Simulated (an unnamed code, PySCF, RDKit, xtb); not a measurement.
**Which structure has the formula CH2F2OS?**

Task: start from the formula CH2F2OS, draw up candidate structures, narrow them down in stages, and characterise the one that lies lowest at 298.15 K.

Plan: many cheap relaxations first (GFN2-xTB), then density-functional screening, relaxation at B3LYP/6-31G*, vibrations and a final energy. The numbers are computed, not measured.

7 further runs of the same task are left out: 7 set aside as unsound or not needed.

### 1 Candidates

A program enumerates the bonding patterns with one Lewis structure each (two rings at most, one unusual centre or charged pair), with their diastereomers. O–O, O–halogen and N–halogen bonds and N–N–N chains are not drawn. That gives 22 candidates.

c007 O/C(F)=[SH]\F; c023 O[SH]=C(F)F; c089 OC#[SH](F)F; c146 C#S(O)(F)F; c164 OC(F)(F)S; c214 O=[S@](F)CF; c310 F[C@H]1O[S@@H]1F; c326 C=S(=O)(F)F; c350 FC(F)OS; c402 O=C[SH](F)F; c404 O/C(F)=[SH]/F; c414 FCOSF; c445 O[S@H](F)#CF; c537 O[C@H](F)SF; c646 O=[SH]C(F)F; c661 O=[S@H](F)=CF; c683 O/[S@](F)=C/F; c806 F[C@@H]1O[S@@H]1F; c820 FS1(F)CO1; c881 O/[S@](F)=C\F; c933 OSC(F)F; c983 OC=S(F)F.

Candidates are built by distance geometry, with a force field where one applies, in up to four conformers (letters a to d). 6 starts with atoms placed at random are added, to find patterns that the rules miss.

### 2 Search with GFN2-xTB

All 36 starts are relaxed the same way. One of them, c806a (enumerated, embedded by distance geometry and MMFF94), in full:

start.xyz

```xyz
7
c806a
C     -1.580430     1.512758    -3.201430
F     -2.949502     1.786883    -3.185298
F     -1.458292     2.265150    -0.484381
O     -1.121056     0.512400    -2.264606
S     -0.587376     2.012432    -1.758184
H     -1.145232     1.543670    -4.194383
H      0.716903     1.747305    -1.616790
```

The run is started by

```
$ xtb start.xyz --gfn 2 --opt
```

What it wrote, cut to the lines that bear on the results:

```text
* xtb version 6.7.1
[...]
          :  # basis functions                  28          :
[...]
          :  # electrons                        32          :
[...]
          :  Hamiltonian                  GFN2-xTB          :
[...]
          :  net charge                          0          :
          :  unpaired electrons                  0          :
[...]
   *** convergence criteria satisfied after 11 iterations ***
[...]
   *** GEOMETRY OPTIMIZATION CONVERGED AFTER 26 ITERATIONS ***
[...]
   *** convergence criteria satisfied after 3 iterations ***
[...]
         ::                     SUMMARY                     ::
         :::::::::::::::::::::::::::::::::::::::::::::::::::::
         :: total energy             -19.861113271534 Eh    ::
         :: gradient norm              0.000492227982 Eh/a0 ::
         :: HOMO-LUMO gap              4.187443888947 eV    ::
         ::.................................................::
         :: SCC energy               -19.913681826460 Eh    ::
         :: -> isotropic ES            0.059729248719 Eh    ::
         :: -> anisotropic ES          0.000589047892 Eh    ::
         :: -> anisotropic XC         -0.006773601045 Eh    ::
         :: -> dispersion             -0.003486052838 Eh    ::
         :: repulsion energy           0.052568554926 Eh    ::
         :: add. restraining           0.000000000000 Eh    ::
         :: total charge               0.000000000000 e     ::
         :::::::::::::::::::::::::::::::::::::::::::::::::::::
[...]
        16        2.0000           -0.4194700             -11.4144 (HOMO)
        17                         -0.2655843              -7.2269 (LUMO)
[...]
     #   Z          covCN         q      C6AA      α(0)
     1   6 C        3.526     0.132    19.576     6.511
     2   9 F        0.788    -0.223    11.471     4.001
     3   9 F        0.777    -0.408    13.623     4.360
     4   8 O        1.706    -0.316    19.273     5.927
     5  16 S        3.526     0.681   116.336    18.153
     6   1 H        0.925     0.067     2.117     2.275
     7   1 H        0.917     0.066     2.130     2.283
[...]
     #   Z sym  total        # sym  WBO       # sym  WBO       # sym  WBO
 ---------------------------------------------------------------------------
     1   6 C    3.720 --     2 F    0.959     6 H    0.955     4 O    0.904
                             5 S    0.832
     2   9 F    1.063 --     1 C    0.959
     3   9 F    0.960 --     5 S    0.835
     4   8 O    2.195 --     5 S    1.175     1 C    0.904
     5  16 S    3.829 --     4 O    1.175     7 H    0.938     3 F    0.835
                             1 C    0.832
     6   1 H    0.995 --     1 C    0.955
     7   1 H    0.996 --     5 S    0.938
 ---------------------------------------------------------------------------
[...]
molecular dipole:
                 x           y           z       tot (Debye)
 q only:        0.671       1.032      -0.834
   full:        0.805       0.593      -0.922       3.458
molecular quadrupole (traceless):
[...]
          | TOTAL ENERGY              -19.861113271534 Eh   |
          | GRADIENT NORM               0.000492227982 Eh/α |
          | HOMO-LUMO GAP               4.187443888947 eV   |
           -------------------------------------------------
[...]
```

### 3 What the search left

36 of the 36 relaxations converged; 5 ended on a minimum already found. 31 distinct structures remain, the lowest 22 here:

```csv
label,start,SMILES after,spin,energy (kcal/mol),note
c164a,drawn,OC(F)(F)S,singlet,0.0,
c214c,drawn,O=[S@](F)CF,singlet,4.3,
c214a,drawn,O=[S@](F)CF,singlet,4.4,
c820a,drawn,FS1(F)CO1,singlet,4.6,
c350a,drawn,FC(F)OS,singlet,10.7,
c414a,drawn,FCOSF,singlet,11.2,
c414c,drawn,FCOSF,singlet,12.6,
c537a,drawn,O[C@H](F)SF,singlet,12.7,
c537b,drawn,O[C@H](F)SF,singlet,13.6,
c537c,drawn,O[C@H](F)SF,singlet,13.7,
c933a,drawn,OSC(F)F,singlet,18.8,
c933b,drawn,OSC(F)F,singlet,18.9,
c646a,drawn,O=[SH]C(F)F,singlet,32.0,
c646b,drawn,O=[SH]C(F)F,singlet,33.9,
c983a,drawn,OC=S(F)F,singlet,37.4,
c881a,drawn,O/S(F)=C\F,singlet,39.0,
c404a,drawn,O/C(F)=[SH]/F,singlet,41.6,
c007a,drawn,O/C(F)=[SH]\F,singlet,42.1,
c683a,drawn,O/[S@](F)=C/F,singlet,42.5,
c326a,drawn,C=S(=O)(F)F,singlet,43.4,
c695,random,F.[O-]/[S+]=C/F,singlet,44.1,fell apart
c310a,drawn,F[C@H]1O[S@@H]1F,singlet,47.2,
```

### 4 Single points on the low minima

A choice of the minima (the low ones first, few conformers of a pattern, up to a cap) and the lowest that fell apart get a single point at r2SCAN-D4/def2-SVP on the tight-binding geometry, and one at HF/STO-3G for comparison. The lowest singlets are also tried as triplets at the same geometry (label ending in t). Within 30 kcal/mol but not screened, among others: c537c. The first, c164a:

input.yaml

```yaml
crystal:
  periodic: [false, false, false]
  atoms:
    - {symbol: C, position_ang: [-0.828559, 1.531770, -2.263995]}
    - {symbol: F, position_ang: [-0.352645, 0.291925, -2.564259]}
    - {symbol: F, position_ang: [0.275242, 2.204553, -1.851062]}
    - {symbol: O, position_ang: [-1.390282, 2.106276, -3.327192]}
    - {symbol: S, position_ang: [-2.048489, 1.439689, -0.910931]}
    - {symbol: H, position_ang: [-0.763947, 2.195464, -4.062802]}
    - {symbol: H, position_ang: [-3.059898, 1.807332, -1.692651]}
basis:
  gaussian: {orbitals: def2-SVP}
scf: {lower_state_search: off}
hamiltonian: {xc: {name: r2SCAN}, dispersion: d4}
```

The run is started by

```
$ dft run input.yaml --threads 1 --pin off --max-ram 2610MiB --events-out events.jsonl --progress --plain --runs-dir runs
```

What it wrote, cut to the lines that bear on the results:

```text
Warning: RAYON_NUM_THREADS=1 ignored (pool sized by the plan → 1); use --threads N
Functional definition: r2SCAN
  name "r2SCAN"
[...]
918 factors; their error is unknown
[...]
mean field -19371.12048539 eV, -711.8755476209 hartree, gradient 1.1e-6 eV, S^2 0.000000; 0 other end points of the search recorded, 0 dependent functions left out
reference -19371.12049103 eV, -711.8755478284 hartree; 25, 25 occupied and 59, 59 virtual orbitals, 918 factors
Total energy: -19371.15070905 eV, -711.8766583199 hartree
Checks for a lower state left out: stability, starts, cluster_reference, orbital_swaps, neighbouring_geometries, increment
```

Run time: 4.8 s. Hardware: 1 thread of AMD EPYC (Zen 3), shared host.

Relative energies in kcal/mol, each column from its lowest structure that stays in one piece:

```csv
label,SMILES,spin,GFN2-xTB,HF/STO-3G,r2SCAN-D4/def2-SVP
c164a,OC(F)(F)S,singlet,0.0,0.0,0.0
c350a,FC(F)OS,singlet,10.7,15.9,23.3
c933b,OSC(F)F,singlet,18.9,21.6,30.5
c933a,OSC(F)F,singlet,18.8,20.8,31.2
c537a,O[C@H](F)SF,singlet,12.7,27.4,32.7
c537b,O[C@H](F)SF,singlet,13.6,28.1,36.7
c414a,FCOSF,singlet,11.2,34.4,46.5
c414c,FCOSF,singlet,12.6,35.1,46.8
c214c,O=[S@](F)CF,singlet,4.3,138.0,50.9
c214a,O=[S@](F)CF,singlet,4.4,136.9,51.4
c695,F.[O-]/[S+]=C/F,singlet,44.1,149.3,58.6
c820a,FS1(F)CO1,singlet,4.6,227.4,84.1
c350at,FC(F)OS,triplet,–,–,111.3
c933bt,OSC(F)F,triplet,–,–,124.9
c164at,OC(F)(F)S,triplet,–,–,127.4
```

Measured from c164a, GFN2-xTB misplaces c820a by 79 kcal/mol against r2SCAN-D4/def2-SVP, so minima dropped on its energies alone could hide the lowest isomer.

### 5 Third filter: density-functional geometries

3 candidates are relaxed at B3LYP/6-31G* (chosen among the lowest in one piece). The first, c164a:

input.yaml

```yaml
crystal:
  periodic: [false, false, false]
  atoms:
    - symbol: C
      position_ang: [-0.828559, 1.531770, -2.263995]
    - symbol: F
      position_ang: [-0.352645, 0.291925, -2.564259]
    - symbol: F
      position_ang: [0.275242, 2.204553, -1.851062]
    - symbol: O
      position_ang: [-1.390282, 2.106276, -3.327192]
    - symbol: S
      position_ang: [-2.048489, 1.439689, -0.910931]
    - symbol: H
      position_ang: [-0.763947, 2.195464, -4.062802]
    - symbol: H
      position_ang: [-3.059898, 1.807332, -1.692651]
basis:
  gaussian:
    orbitals: 6-31G_st_-spherical.json
hamiltonian:
  xc: {name: B3LYP}
magnetization:
  spin_polarized: false
  initial_magnetization: 0
relax:
  f_tol: 0.003
scf:
  lower_state_search: "off"
```

The basis set 6-31G* is read from a file made from the Basis Set Exchange's data (not shown).

The run is started by

```
$ dft run input.yaml --threads 1 --pin off --max-ram 2610MiB --events-out events.jsonl --progress --plain --runs-dir runs
```

What it wrote, cut to the lines that bear on the results:

```text
Warning: RAYON_NUM_THREADS=1 ignored (pool sized by the plan → 1); use --threads N
[...]
Functional definition: B3LYP
  name "B3LYP"
[...]
813 factors; integrals over basis functions are off by at most 5.4e-4 eV
[...]
mean field -19384.81641860 eV, -712.3788638831 hartree, gradient 5.4e-6 eV, S^2 0.000000; 0 other end points of the search recorded, 0 dependent functions left out
[...]
reference -19384.81659398 eV, -712.3788703280 hartree; 25, 25 occupied and 53, 53 virtual orbitals, 813 factors
relax step   1: F+E_penalty+E_count = -19384.81641860 eV  Δ(F+E_penalty+E_count) = +0.000e0 eV  max|allowed force component| = 8.453e-1 eV/Å  Δτ_max = 0.0000 Å  (14 SCF iters, accepted)
[...]
relax step   4: F+E_penalty+E_count = -19384.87720457 eV  Δ(F+E_penalty+E_count) = -1.988e-2 eV  max|allowed force component| = 5.772e-1 eV/Å  Δτ_max = 0.1802 Å  (19 SCF iters, accepted)
[...]
relax step  14: F+E_penalty+E_count = -19384.89958745 eV  Δ(F+E_penalty+E_count) = -2.398e-6 eV  max|allowed force component| = 1.696e-3 eV/Å  Δτ_max = 0.0015 Å  (13 SCF iters, accepted)
Total energy: -19384.89976336 eV, -712.3819267466 hartree
Atom 0 at    -0.842616     1.626255    -2.269586 Å, force    -0.000064    -0.000455     0.001192 eV/Å
Atom 1 at    -0.603901     0.327693    -2.619729 Å, force     0.000082     0.000530    -0.000446 eV/Å
Atom 2 at     0.345979     2.106352    -1.809599 Å, force    -0.001416    -0.000169    -0.000736 eV/Å
Atom 3 at    -1.276492     2.317938    -3.357571 Å, force    -0.000592     0.000114     0.001696 eV/Å
Atom 4 at    -2.030154     1.759423    -0.893236 Å, force     0.000403     0.000222    -0.001131 eV/Å
Atom 5 at    -0.680248     2.105420    -4.099940 Å, force     0.001000    -0.000421    -0.000770 eV/Å
Atom 6 at    -3.081145     1.333929    -1.623231 Å, force     0.000588     0.000180     0.000195 eV/Å
Dipole moment:    -0.098304    -0.060821    -0.372246 e Å
Checks for a lower state left out: stability, starts, cluster_reference, orbital_swaps, neighbouring_geometries, increment
```

It took 51 s on 1 thread of AMD EPYC (Zen 3), shared host.

Energy change by step (eV): 0.0000, -0.0264, -0.0409, -0.0608, -0.0502, -0.0734, -0.0796, -0.0809, -0.0808, -0.0829, -0.0831, -0.0830, -0.0832, -0.0832.

After the run. Bond lengths: C1–F2 1.366 Å, C1–F3 1.362 Å, C1–O4 1.360 Å, C1–S5 1.823 Å, O4–H6 0.976 Å, S5–H7 1.349 Å. Angles: F2–C1–F3 105.6°, F2–C1–O4 109.5°, F2–C1–S5 112.1°, F3–C1–O4 111.7°, F3–C1–S5 106.7°, O4–C1–S5 111.0°, C1–O4–H6 107.6°, C1–S5–H7 94.4°.

### 6 The relaxed candidates

```csv
label,spin,r2SCAN-D4/def2-SVP (kcal/mol),"B3LYP/6-31G*, relaxed (kcal/mol)",time
c164a,singlet,0.0,0.0,51 s
c350a,singlet,23.3,16.8,29 s
c933b,singlet,30.5,24.6,33 s
```

c164a: Bond lengths: C1–F2 1.366 Å, C1–F3 1.362 Å, C1–O4 1.360 Å, C1–S5 1.823 Å, O4–H6 0.976 Å, S5–H7 1.349 Å. Angles: F2–C1–F3 105.6°, F2–C1–O4 109.5°, F2–C1–S5 112.1°, F3–C1–O4 111.7°, F3–C1–S5 106.7°, O4–C1–S5 111.0°, C1–O4–H6 107.6°, C1–S5–H7 94.4°.

c350a: Bond lengths: C1–F2 1.360 Å, C1–F3 1.343 Å, C1–O4 1.387 Å, O4–S5 1.701 Å, C1–H6 1.094 Å, S5–H7 1.356 Å. Angles: F2–C1–F3 108.1°, F2–C1–O4 110.2°, F3–C1–O4 105.9°, C1–O4–S5 114.0°, F2–C1–H6 108.6°, F3–C1–H6 110.7°, O4–C1–H6 113.2°, O4–S5–H7 97.8°.

c933b: Bond lengths: C1–F2 1.355 Å, C1–F3 1.363 Å, C1–S5 1.818 Å, O4–S5 1.685 Å, O4–H6 0.974 Å, C1–H7 1.097 Å. Angles: F2–C1–F3 107.1°, F2–C1–S5 112.4°, F3–C1–S5 110.3°, C1–S5–O4 99.6°, F2–C1–H7 109.6°, F3–C1–H7 109.6°, S5–C1–H7 107.8°, S5–O4–H6 106.6°.

### 7 Vibrations and thermal terms

The lowest few in one piece go on as finalists. Harmonic vibrations at B3LYP/6-31G* test each finalist and give the zero-point energy and the thermal terms. The first, c164a:

input.yaml

```yaml
crystal:
  periodic: [false, false, false]
  atoms:
    - {symbol: C, position_ang: [-0.842616, 1.626255, -2.269586]}
    - {symbol: F, position_ang: [-0.603901, 0.327693, -2.619729]}
    - {symbol: F, position_ang: [0.345979, 2.106352, -1.809599]}
    - {symbol: O, position_ang: [-1.276492, 2.317938, -3.357571]}
    - {symbol: S, position_ang: [-2.030154, 1.759423, -0.893236]}
    - {symbol: H, position_ang: [-0.680248, 2.105420, -4.099940]}
    - {symbol: H, position_ang: [-3.081145, 1.333929, -1.623231]}
basis:
  gaussian:
    orbitals: 6-31G_st_-spherical.json
hamiltonian:
  xc: {name: B3LYP}
scf:
  lower_state_search: "off"
phonons: {}
```

The basis set 6-31G* is read from a file made from the Basis Set Exchange's data (not shown).

The run is started by

```
$ dft run input.yaml --threads 1 --pin off --max-ram 2610MiB --events-out events.jsonl --progress --plain --runs-dir runs
```

What it wrote, cut to the lines that bear on the results:

```text
Warning: RAYON_NUM_THREADS=1 ignored (pool sized by the plan → 1); use --threads N
[... 2 set-up lines as earlier in the session ...]
[...]
813 factors; integrals over basis functions are off by at most 5.4e-4 eV
[...]
mean field -19384.89960618 eV, -712.3819209703 hartree, gradient 6.6e-6 eV, S^2 0.000000; 0 other end points of the search recorded, 0 dependent functions left out
[...]
reference -19384.89978317 eV, -712.3819274747 hartree; 25, 25 occupied and 53, 53 virtual orbitals, 813 factors
[...]
813 factors; integrals over basis functions are off by at most 5.4e-4 eV
mean field -19384.89946188 eV, -712.3819156673 hartree, gradient 2.2e-6 eV, S^2 0.000000; 0 other end points of the search recorded, 0 dependent functions left out
[...]
reference -19384.89963892 eV, -712.3819221732 hartree; 25, 25 occupied and 53, 53 virtual orbitals, 813 factors
[...]
813 factors; integrals over basis functions are off by at most 5.4e-4 eV
[...]
Total energy: -19384.89978317 eV, -712.3819274747 hartree
Atom 0 at    -0.842616     1.626255    -2.269586 Å, force     0.000037    -0.000397     0.001167 eV/Å
Atom 1 at    -0.603901     0.327693    -2.619729 Å, force     0.000120     0.000436    -0.000526 eV/Å
Atom 2 at     0.345979     2.106352    -1.809599 Å, force    -0.001501    -0.000120    -0.000683 eV/Å
Atom 3 at    -1.276492     2.317938    -3.357571 Å, force    -0.000604     0.000033     0.001688 eV/Å
Atom 4 at    -2.030154     1.759423    -0.893236 Å, force     0.000449     0.000218    -0.001112 eV/Å
Atom 5 at    -0.680248     2.105420    -4.099940 Å, force     0.000999    -0.000405    -0.000754 eV/Å
Atom 6 at    -3.081145     1.333929    -1.623231 Å, force     0.000501     0.000234     0.000220 eV/Å
Dipole moment:    -0.098304    -0.060821    -0.372248 e Å
Vibrations: 203.24 271.98 334.43 338.91 443.12 540.23 555.89 734.81 912.91 1021.00 1150.63 1238.21 1383.38 2701.57 3676.41 cm⁻¹, zero-point energy 0.961294 eV
Checks for a lower state left out: stability, starts, cluster_reference, orbital_swaps, neighbouring_geometries, increment
```

Wall time 1.8 min (1 thread of AMD EPYC (Zen 3), shared host).

### 8 Thermal terms of the finalists

At 298.15 K and 1 atm, ideal gas, rigid rotor and harmonic oscillator:

```csv
label,SMILES,spin,point group,lowest mode (cm⁻¹),zero-point (kcal/mol),G − E (kcal/mol)
c164a,OC(F)(F)S,singlet,C1,203,22.2,3.6
c350a,FC(F)OS,singlet,C1,103,22.9,4.0
c933b,OSC(F)F,singlet,C1,71,23.6,4.5
```

Chiral structures get −RT ln 2 for their mirror image.

### 9 The final energy

Single points at CCSD(T)/def2-SVP + MP2/def2-TZVPP - MP2/def2-SVP on the refined geometries decide the order.

c164a, CCSD(T)/def2-SVP:

input.yaml, as its differences from that of step 7:

```diff
@@ -11,8 +11,3 @@
 basis:
-  gaussian:
-    orbitals: 6-31G_st_-spherical.json
-hamiltonian:
-  xc: {name: B3LYP}
-scf:
-  lower_state_search: "off"
-phonons: {}
+  gaussian: {orbitals: def2-SVP}
+correlation: {method: ccsd_t, frozen_orbitals: {C: 1, F: 1, S: 5, H: 0, O: 1}}
```

The run is started by

```
$ dft run input.yaml --threads 1 --pin off --max-ram 2610MiB --events-out events.jsonl --progress --plain --runs-dir runs
```

What it wrote, cut to the lines that bear on the results:

```text
Warning: RAYON_NUM_THREADS=1 ignored (pool sized by the plan → 1); use --threads N
Functional definition: HF
  name "HF"
[...]
799 factors; integrals over basis functions are off by at most 1.1e-3 eV
[...]
mean field -19318.01433103 eV, -709.9239324451 hartree, gradient 2.9e-6 eV, S^2 0.000000; 0 other end points of the search recorded, 0 dependent functions left out
9 core orbitals not correlated: weight in the atoms' cores, before any rotation towards them, 1.000 or more for the frozen orbitals, at most 0.000 for the correlated occupied ones
reference -19318.01433103 eV, -709.9239324451 hartree; 16, 16 occupied and 59, 59 virtual orbitals, 799 factors
second order -22.25474036 eV of doubles, -0.00000000 eV of singles
cycle   1  -22.43024123 eV  change   -1.8e-1 eV  update   9.9e-2
[...]
cycle   9  -23.02974627 eV  change   -1.4e-5 eV  update   1.6e-5
perturbative correction -0.53386427 eV, -0.0196191500 hartree
Total energy: -19341.57794158 eV, -710.7898791606 hartree
```

It took 8.1 s on 1 thread of AMD EPYC (Zen 3), shared host.

### 10 c164a at MP2/def2-TZVPP

input.yaml

```yaml
crystal:
  periodic: [false, false, false]
  atoms:
    - symbol: C
      position_ang: [-0.842616, 1.626255, -2.269586]
    - symbol: F
      position_ang: [-0.603901, 0.327693, -2.619729]
    - symbol: F
      position_ang: [0.345979, 2.106352, -1.809599]
    - symbol: O
      position_ang: [-1.276492, 2.317938, -3.357571]
    - symbol: S
      position_ang: [-2.030154, 1.759423, -0.893236]
    - symbol: H
      position_ang: [-0.680248, 2.105420, -4.099940]
    - symbol: H
      position_ang: [-3.081145, 1.333929, -1.623231]
basis:
  gaussian:
    orbitals: def2-TZVPP
correlation:
  method: mp2
  frozen_orbitals: {C: 1, F: 1, S: 5, H: 0, O: 1}
```

The run is started by

```
$ dft run input.yaml --threads 1 --pin off --max-ram 2610MiB --events-out events.jsonl --progress --plain --runs-dir runs
```

What it wrote:

```text
Warning: RAYON_NUM_THREADS=1 ignored (pool sized by the plan → 1); use --threads N
[... 2 set-up lines as earlier in the session ...]
  exchange = exact_x
  correlation = 0
1227 factors; integrals over basis functions are off by at most 6.8e-4 eV
mean field evaluation 1: about -19328.0466 eV, gradient 4.6e1 eV
mean field evaluation 2: about -19328.2939 eV, gradient 4.7e1 eV
mean field evaluation 4: about -19332.3401 eV, gradient 3.5e0 eV
mean field evaluation 8: about -19332.4067 eV, gradient 3.1e-1 eV
mean field -19332.40710837 eV, -710.4528572566 hartree, gradient 4.2e-6 eV, S^2 0.000000; 0 other end points of the search recorded, 0 dependent functions left out
9 core orbitals not correlated: weight in the atoms' cores, before any rotation towards them, 1.000 or more for the frozen orbitals, at most 0.000 for the correlated occupied ones
reference -19332.40710837 eV, -710.4528572566 hartree; 16, 16 occupied and 169, 169 virtual orbitals, 1227 factors
second order -29.19432771 eV of doubles, -0.00000000 eV of singles
Total energy: -19361.60143608 eV, -711.5257290112 hartree
```

It took 6.3 s on 1 thread of AMD EPYC (Zen 3), shared host.

(Continued in part 2 of 2.)
